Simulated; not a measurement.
Molecule: CH2N, net charge 0, doublet state. It need not be the lowest isomer of its formula. 
Geometry from a B3LYP-D3(BJ)/def2-TZVP optimisation:
SMILES: [CH2][N]
```xyz
4

C     -0.0120     0.0143    -0.5005
N      0.0177    -0.0210     0.7362
H      0.8654     0.3150    -1.0886
H     -0.9171    -0.2537    -1.0620
```
Charge 0, spin multiplicity 2.

Basis-set convergence of Hartree-Fock and CCSD(T) correlation energies (hartree) with the program. Cores are frozen in the correlated levels unless marked. Open shells are spin-unrestricted. Spin-orbit coupling is left out. No relativistic terms.

The UHF reference is spin-contaminated (<S^2> 0.18 over the pure value in the largest basis). 

```tsv
basis	functions	E(HF)	E(corr, CCSD(T))
cc-pVDZ	38	-93.44034	-0.29239
cc-pVTZ	88	-93.46588	-0.35675
cc-pVQZ	170	-93.47240	-0.37668
```

Extrapolating the two largest sets (X = 3 and 4) as X^-3: E(corr) = (64·(-0.37668) - 27·(-0.35675))/37 = -0.3912 Eh, an estimate of the basis-set limit. The largest set recovers 96.3 % of it, the smallest 74.7 %.
